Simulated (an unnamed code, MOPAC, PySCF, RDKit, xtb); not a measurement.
Dimer: C2H4 (SMILES C=C) (first 6 atoms) with C2H4 (SMILES C=C); geometry from B3LYP-D3(BJ)/def2-TZVP, rigid monomers moved along the line of their centres of mass till H5···H12 is 3.44 Å.
(charge 0, multiplicity 1):
```xyz
12

C      0.72256     0.10537     0.54329
C     -0.56149    -0.21802     0.49865
H      1.31211     0.21835    -0.35854
H      1.23772     0.27087     1.48170
H     -1.15373    -0.33156     1.39853
H     -1.07401    -0.38261    -0.44149
C     -0.28577     0.72902     5.28952
C      0.03693    -0.55492     5.34157
H     -0.38569     1.25523     4.34796
H     -0.46359     1.30747     6.18809
H      0.13606    -1.07848     6.28481
H      0.21519    -1.13606     4.44494
```

```json
[
 {"level": "MMFF94", "interaction energy (kcal/mol)": "-0.49", "cost": "-"},
 {"level": "GFN-FF", "interaction energy (kcal/mol)": "-0.46", "cost": "-"},
 {"level": "AM1", "interaction energy (kcal/mol)": "0.02", "cost": "-"},
 {"level": "HF/STO-3G (no counterpoise)", "interaction energy (kcal/mol)": "-0.02", "cost": "-"},
 {"level": "HF/3-21G (no counterpoise)", "interaction energy (kcal/mol)": "-0.21", "cost": "-"},
 {"level": "HF/6-31G*", "interaction energy (kcal/mol)": "-0.06", "cost": "-"},
 {"level": "PBE/def2-TZVPPD", "interaction energy (kcal/mol)": "-0.28", "cost": "×1"},
 {"level": "PBE-D4/def2-TZVPPD", "interaction energy (kcal/mol)": "-0.69", "cost": "×1"},
 {"level": "r2SCAN-D3(BJ)/def2-TZVPPD", "interaction energy (kcal/mol)": "-0.52", "cost": "×1"},
 {"level": "r2SCAN-D4/def2-TZVPPD", "interaction energy (kcal/mol)": "-0.48", "cost": "×1"},
 {"level": "B3LYP/3-21G (no counterpoise)", "interaction energy (kcal/mol)": "-0.15", "cost": "-"},
 {"level": "B3LYP/6-31G* (no counterpoise)", "interaction energy (kcal/mol)": "-0.09", "cost": "-"},
 {"level": "B3LYP/def2-TZVPPD", "interaction energy (kcal/mol)": "0.06", "cost": "×1"},
 {"level": "B3LYP-D3(BJ)/def2-TZVPPD", "interaction energy (kcal/mol)": "-0.53", "cost": "×1"},
 {"level": "PBE0/def2-TZVPPD", "interaction energy (kcal/mol)": "-0.24", "cost": "×1"},
 {"level": "PBE0-D3(BJ)/def2-TZVPPD", "interaction energy (kcal/mol)": "-0.69", "cost": "×1"},
 {"level": "M06-2X/6-31G* (no counterpoise)", "interaction energy (kcal/mol)": "-0.54", "cost": "-"},
 {"level": "wB97M-V/def2-TZVPPD", "interaction energy (kcal/mol)": "-0.50", "cost": "×3"},
 {"level": "SCS-MP2/aug-cc-pVDZ", "interaction energy (kcal/mol)": "-0.40", "cost": "-"},
 {"level": "CCSD(T)/aug-cc-pVDZ", "interaction energy (kcal/mol)": "-0.49", "cost": "×10"}
]
```

The rows run from -0.69 (PBE-D4/def2-TZVPPD) to 0.06 kcal/mol (B3LYP/def2-TZVPPD). The dispersion term adds -0.41 in PBE-D4, -0.59 in B3LYP-D3(BJ), -0.45 in PBE0-D3(BJ). The 4 functionals in def2-TZVPPD without D3 or D4 span 0.56, from wB97M-V to B3LYP.

Interaction energies are E(AB) − E(A) − E(B) at the monomers' geometry in the complex; basis-set methods are counterpoise corrected. Rows marked so take none.

Cores are frozen in the correlated methods. Rows in 3-21G, 6-31G*, STO-3G carry no dispersion term and start afresh at each structure (6-31G* with six Cartesian d functions). The state that AM1 reach isn't checked.

The values were computed with the unnamed code with Gaussian orbitals; MOPAC for AM1 (differences of heats of formation); PySCF for 3-21G rows, 6-31G* rows, STO-3G rows, the dispersion terms; RDKit for the force fields; xtb for the GFN methods. Values without a source in brackets are computed.

Costs are rough ratios of core time to PBE/def2-TZVPPD (about 12 s over the structures, on one shared machine); a dash marks a level with no comparable run of its own.
